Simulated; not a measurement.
The input, for the program:

```yaml
crystal:
  periodic: [false, false, false]
  atoms:
    - {symbol: Hf, position_ang: [-0.000149, 0.000000, 0.204230]}
    - {symbol: N, position_ang: [-0.007812, 0.000000, -2.076762]}
    - {symbol: H, position_ang: [-0.429202, -0.825099, -2.509661]}
    - {symbol: H, position_ang: [-0.429204, 0.825098, -2.509661]}
    - {symbol: H, position_ang: [0.993290, 0.000001, -2.287081]}
basis:
  gaussian: {orbitals: def2-SVP}
total_charge: 1
magnetization: {spin_polarized: false, initial_magnetization: 1}
hamiltonian: {pseudopotentials: {relativity: none}}
correlation: {active_space: {ras: {orbitals: [10, 1, 50], electrons: 21, max_holes: 2, max_particles: 2}, fixed_orbitals: true}}
```

```sh
$ dft run in.yaml --threads 1 --pin off --events-out ev --progress --plain --max-ram 2393MiB
```

Output:

```
624 factors; integrals over basis functions are off by at most 1.1e-3 eV
mean field evaluation 1: about -2800.0492 eV, gradient 5.7e1 eV
mean field evaluation 2: about -2800.0517 eV, gradient 5.7e1 eV
mean field evaluation 4: about -2811.8307 eV, gradient 5.6e0 eV
mean field evaluation 8: about -2812.1222 eV, gradient 4.1e-1 eV
mean field evaluation 16: about -2812.1254 eV, gradient 7.5e-2 eV
mean field evaluation 32: about -2812.2349 eV, gradient 1.2e-6 eV
mean field evaluation 64: about -2812.2429 eV, gradient 1.6e-3 eV
mean field evaluation 96: about -2812.2413 eV, gradient 5.2e-2 eV
mean field evaluation 128: about -2812.1569 eV, gradient 7.8e-1 eV
mean field evaluation 160: about -2810.9565 eV, gradient 8.8e0 eV
mean field evaluation 192: about -2812.2349 eV, gradient 9.2e-6 eV
mean field evaluation 224: about -2812.2382 eV, gradient 3.4e-2 eV
mean field evaluation 256: about -2812.2448 eV, gradient 1.2e0 eV
mean field evaluation 288: about -2812.2391 eV, gradient 8.3e-2 eV
mean field evaluation 320: about -2812.2175 eV, gradient 3.4e-1 eV
mean field evaluation 352: about -2809.9406 eV, gradient 5.0e0 eV
mean field evaluation 384: about -2812.2128 eV, gradient 1.7e-1 eV
mean field evaluation 416: about -2812.2502 eV, gradient 6.1e-2 eV
mean field evaluation 448: about -2810.6141 eV, gradient 5.1e0 eV
mean field evaluation 480: about -2812.2349 eV, gradient 8.2e-2 eV
mean field evaluation 512: about -2812.1188 eV, gradient 3.9e-1 eV
mean field evaluation 544: about -2812.1237 eV, gradient 1.3e-1 eV
mean field evaluation 576: about -2812.2349 eV, gradient 1.9e-5 eV
mean field evaluation 608: about -2812.2415 eV, gradient 7.0e-2 eV
mean field -2812.24286138 eV, -103.3480189492 hartree, gradient 1.8e-6 eV, S^2 0.750000; 21 other end points of the search recorded, 0 dependent functions left out
reference -2812.24286138 eV, -103.3480189492 hartree; 11, 10 occupied and 50, 51 virtual orbitals, 624 factors
state -2821.25569808 eV, -103.6792345886 hartree
Total energy: -2821.25569808 eV, -103.6792345886 hartree
```

Natural occupations: 1.9999 1.9978 1.9876 1.9866 1.9864 1.9837 1.9719 1.9718 1.9706 1.9588 0.9931 0.0192 0.0173 0.0171 0.0148 0.0134 0.0116 0.0113 0.0103 0.0102 0.0084 0.0060 0.0058 0.0056.

Ran on 1 thread of Arm Neoverse V2, shared host: 2.7 min wall, 0.42 GiB peak host memory.
